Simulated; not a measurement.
Input file:

```yaml
crystal:
  periodic: [false, false, false]
  atoms:
    - {symbol: Ga, position_ang: [0.000000, 0.000000, 0.000000]}
    - {symbol: H, position_ang: [0.000000, 0.000000, 3.510000]}
basis:
  gaussian: {orbitals: cc-pVDZ, point_charges: [{charge: -0.50, position_ang: [4.570, -0.445, -0.845]}]}
total_charge: -1
magnetization: {spin_polarized: false, initial_magnetization: 3}
correlation: {method: fic_mrcisd_q, electrons: all, active_space: {window: {electrons: 5, orbitals: 5}, states: [{multiplicity: 4, irrep: T2g, weights: [1]}]}}
```

```sh
$ dft run in.yaml --threads 1 --pin off --events-out ev --progress --plain --max-ram 2393MiB
```

Task: One thing in this input was set wrong on purpose, beside settings that are merely unusual. What is the gravest fault, and what does the program do?

Result: Irrep not in the group. How the run ends: stopped by an error.
```
the irreps are read with x along [-0.000, -0.000, 1.000], y along [0.995, -0.097, 0.000] and z along [0.097, 0.995, 0.000] of the geometry given
578 factors; integrals over basis functions are off by at most 1.0e-7 eV
mean field evaluation 1: about -52343.4526 eV, gradient 7.2e0 eV
mean field evaluation 2: about -52343.4643 eV, gradient 7.1e0 eV
mean field evaluation 4: about -52344.2124 eV, gradient 7.4e-1 eV
mean field evaluation 8: about -52344.2218 eV, gradient 1.3e-1 eV
mean field evaluation 16: about -52344.2331 eV, gradient 6.9e-2 eV
mean field evaluation 32: about -52337.2843 eV, gradient 2.2e1 eV
mean field evaluation 64: about -52344.2401 eV, gradient 1.0e-3 eV
mean field evaluation 96: about -52344.0458 eV, gradient 1.5e-1 eV
mean field evaluation 128: about -52343.8766 eV, gradient 2.7e0 eV
mean field evaluation 160: about -52343.7745 eV, gradient 5.6e0 eV
mean field evaluation 192: about -52343.3528 eV, gradient 7.0e0 eV
mean field -52344.24009067 eV, -1923.6153431317 hartree, gradient 2.3e-6 eV, S^2 3.750000; 13 other end points of the search recorded, 0 dependent functions left out
reference -52344.24009067 eV, -1923.6153431317 hartree; 18, 15 occupied and 14, 17 virtual orbitals, 578 factors
Error: the irrep T2g is not accepted for these orbitals, which take A', A'', or 1 to 2
```

Time and hardware: the calculation behind this (2 atoms in its input) lasted 2 s of wall time on one thread of Arm Neoverse V1. The host was shared with other jobs. The program was a development build.
